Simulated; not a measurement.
Results of PBEsol (plane waves, PAW) for fcc Ni.

A relaxed, unreconstructed slab of the (211) face has 24 atoms, two equal faces of 14.703 Å² each and an energy of -139314.4699 eV. A bulk cell of 6 atoms with the same orientation and in-plane k mesh has -34829.8521 eV. Energies are extrapolated to zero smearing.

Settings: plane-wave cutoff 500 eV, 10×22×1 k mesh (along the axes of the cell as run), Fermi–Dirac smearing 0.1 eV, spin-polarised with parallel moments, scalar-relativistic PAW data made under PBE.

Worked out: γ = (E_slab − N E_bulk per atom)/2A = [-139314.4699 − 24 × (-34829.8521/6)]/(2 × 14.703) = 0.1679 eV/Å². With 16.022 J/m² per eV/Å² this is 2.69 J/m², or 2.47 eV per surface cell and face.
